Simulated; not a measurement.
A set of related cells and their volume per atom.

Cell A: Bi (R-3m), 2 atoms in the cell, k-point mesh 16×16×16 on the run's own vectors.
```
CELL_PARAMETERS angstrom
     -2.28962     3.96574     0.00000
     -4.57925     0.00000     0.00000
     -2.28962     1.32191     4.06571
ATOMIC_POSITIONS crystal
  Bi 0.23360 0.23360 0.29919
  Bi 0.76640 0.76640 0.70081
```

Cell B: Bi49Sb5 (P1), 54 atoms in the cell; this is a cell whose start was taken from, or built on, an entry of a structure database, and that this text hasn't matched to a measured one, k-point mesh 5×5×5 on the run's own vectors.
```yaml
crystal:
  lattice:
    - [14.43115, 0.12041, 0.04614]
    - [7.90610, 12.16619, 0.05285]
    - [7.87653, 4.33853, 11.29909]
  atoms:
    - { symbol: Bi, position: [0.07667, 0.08018, 0.07789] }
    - { symbol: Bi, position: [0.25541, 0.25645, 0.25470] }
    - { symbol: Bi, position: [0.07558, 0.08093, 0.40909] }
    - { symbol: Bi, position: [0.25460, 0.25601, 0.58752] }
    - { symbol: Bi, position: [0.07841, 0.07648, 0.74541] }
    - { symbol: Bi, position: [0.25608, 0.25383, 0.92353] }
    - { symbol: Bi, position: [0.07578, 0.40760, 0.08173] }
    - { symbol: Sb, position: [0.25562, 0.58965, 0.25564] }
    - { symbol: Bi, position: [0.07933, 0.41231, 0.41128] }
    - { symbol: Bi, position: [0.25244, 0.59392, 0.59003] }
    - { symbol: Bi, position: [0.07764, 0.40994, 0.74477] }
    - { symbol: Bi, position: [0.25316, 0.59002, 0.92069] }
    - { symbol: Bi, position: [0.08002, 0.74309, 0.07893] }
    - { symbol: Bi, position: [0.25566, 0.92362, 0.25469] }
    - { symbol: Bi, position: [0.08104, 0.73927, 0.41009] }
    - { symbol: Bi, position: [0.25378, 0.92098, 0.58844] }
    - { symbol: Sb, position: [0.07772, 0.74371, 0.74434] }
    - { symbol: Bi, position: [0.25316, 0.92352, 0.92296] }
    - { symbol: Bi, position: [0.41385, 0.07679, 0.07965] }
    - { symbol: Bi, position: [0.58889, 0.25686, 0.25470] }
    - { symbol: Bi, position: [0.41443, 0.07264, 0.41012] }
    - { symbol: Bi, position: [0.58823, 0.25533, 0.58798] }
    - { symbol: Bi, position: [0.41145, 0.07751, 0.74496] }
    - { symbol: Bi, position: [0.58979, 0.26024, 0.91938] }
    - { symbol: Bi, position: [0.41013, 0.41401, 0.07770] }
    - { symbol: Bi, position: [0.58823, 0.59008, 0.25474] }
    - { symbol: Bi, position: [0.40851, 0.41440, 0.40900] }
    - { symbol: Bi, position: [0.59077, 0.58586, 0.59118] }
    - { symbol: Bi, position: [0.41172, 0.41043, 0.74539] }
    - { symbol: Bi, position: [0.58972, 0.58623, 0.92230] }
    - { symbol: Bi, position: [0.40981, 0.73982, 0.08099] }
    - { symbol: Sb, position: [0.58874, 0.92327, 0.25551] }
    - { symbol: Bi, position: [0.41289, 0.74577, 0.41156] }
    - { symbol: Bi, position: [0.58938, 0.92417, 0.58678] }
    - { symbol: Bi, position: [0.41105, 0.74341, 0.74529] }
    - { symbol: Bi, position: [0.58766, 0.92279, 0.92219] }
    - { symbol: Bi, position: [0.74364, 0.07323, 0.08082] }
    - { symbol: Sb, position: [0.92228, 0.25634, 0.25557] }
    - { symbol: Bi, position: [0.74647, 0.07882, 0.41132] }
    - { symbol: Bi, position: [0.91897, 0.26033, 0.59042] }
    - { symbol: Bi, position: [0.74512, 0.07672, 0.74516] }
    - { symbol: Bi, position: [0.91958, 0.25659, 0.92101] }
    - { symbol: Bi, position: [0.74698, 0.41012, 0.07892] }
    - { symbol: Bi, position: [0.92172, 0.58987, 0.25465] }
    - { symbol: Bi, position: [0.74866, 0.40704, 0.40875] }
    - { symbol: Bi, position: [0.92040, 0.58753, 0.58838] }
    - { symbol: Sb, position: [0.74445, 0.41043, 0.74439] }
    - { symbol: Bi, position: [0.92323, 0.59333, 0.91907] }
    - { symbol: Bi, position: [0.74476, 0.74564, 0.07877] }
    - { symbol: Bi, position: [0.92174, 0.92345, 0.25477] }
    - { symbol: Bi, position: [0.74200, 0.74743, 0.40898] }
    - { symbol: Bi, position: [0.92434, 0.91928, 0.59085] }
    - { symbol: Bi, position: [0.74528, 0.74301, 0.74490] }
    - { symbol: Bi, position: [0.92299, 0.91972, 0.92212] }
```

Plane-wave PAW calculations with the program, its default PAW set. Each column's cells are at rest at that level. The structures are the rest points that the relaxations reached, not proven lowest. Larger cells are relaxed from a start prepared with the learned potential CHGNet, on a coarser mesh till forces fall under 0.03 eV/Å, which some starts already meet. The meshes named are those of the closing points.

Values (Å³):

| cell | PBE |
|---|---|
| A | 36.92 |
| B | 36.43 |

With PBE the value of A exceeds that of B by 0.49 Å³.
